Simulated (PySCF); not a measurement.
Work out the structure from these simulated measurements.

Formula: C4H8O2.

* 1H NMR: chemical shifts (computed TMS as zero) by class: 3.55 (8 H) ppm [GIAO CAM-B3LYP/pcSseg-2]
* Polarisability: 55.3 au [CAM-B3LYP/def2-SVPD]
* 13C NMR: chemical shifts (computed TMS as zero) by class: 72.3 (4 C) ppm [GIAO CAM-B3LYP/pcSseg-2]
* UV, strongest line: among the 10 lowest singlet transitions: S2 at 7.46 eV (166 nm, f = 0.088) [TDDFT CAM-B3LYP/def2-SVPD]
* Triplet: lowest triplet excitation (Tamm–Dancoff): 6.82 eV [TDA CAM-B3LYP/def2-SVPD]
* Dipole: 0.00 D [CAM-B3LYP/def2-SVPD]
* Rotational structure: rotational constants A, B, C: 5.149, 4.747, 2.777 GHz [PBE0-D3(BJ)/def2-SVP]

Electronic properties: PySCF, gas phase, density fitting. Levels stand in brackets. Isolated species at its PBE0-D3(BJ)/def2-SVP geometry (one conformer only). Each NMR value is the plain mean over a class of atoms that symmetry, rotation or inversion makes alike.

Question: Propose a structure and show how it fits.

Answer: Numbering: `[CH2:1]1[CH2:2][O:3][CH2:4][CH2:5][O:6]1`. Its formula, C4H8O2, gives 1 degree of unsaturation: 1 ring and 0 π bonds in the structure found. 4 carbons fall into 1 class: ring sp3 carbon bound to oxygen [C1/C2/C4/C5] (72.3 ppm, 4 C). All hydrogens form one class (3.55 ppm): methylene hydrogen. The vanishing dipole is forced by symmetry. The optimised geometry has point group C2h and is an asymmetric top. Structure: 1,4-dioxane (`C1OCCOC1`). Computed isomers that give other values at the same levels: `CCCC(=O)O` (static isotropic polarisability: 57.1 au); `CCOCC=O` (rotational constant A: 11.180 GHz; this holds for the one conformer computed); `CC(C)C(=O)O` (rotational constant A: 4.937 GHz; this holds for the one conformer computed). The assignments are read from this structure; whether some other isomer fits the data as well wasn't checked.

Wall time of the runs with 14 atoms in the input: PBE0-D3(BJ)/def2-SVP geometry optimisation (3 runs), 21 to 38 s each; CAM-B3LYP/pcSseg-2 NMR shielding, 49 s; TDDFT CAM-B3LYP/def2-SVPD (2 runs), 38 to 70 s each. They ran on one thread of various Intel Xeon processors (where recorded). Each time covers all that its run computed. Some hosts were shared, so the times are rough.
